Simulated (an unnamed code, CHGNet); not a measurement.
# Enthalpy of formation of wurtzite ZnS (high-temperature phase) at several levels of theory

No measured value is used here.

| level (code) | value (eV/atom) |
|---|---|
| CHGNet-r²SCAN | -0.966 |
| LDA (unnamed code) | [?] |
| PBE (unnamed code) | -0.820 |
| PBE-D3(BJ) (unnamed code) | -0.820 |
| PBE-D4 (unnamed code) | -0.851 |
| rVV10 (unnamed code) | -0.856 |

Task: What belongs in the gaps?

Result: 
- LDA (unnamed code), value (eV/atom): -0.842

Each level is taken at its own relaxed cell. The unnamed code's density-functional and Hartree–Fock values are scalar-relativistic unless marked +SOC, with PAW data made under PBE.

Machine-learned potentials (CHGNet-r²SCAN) are trained on DFT data: a solid inside that data is no test of them.
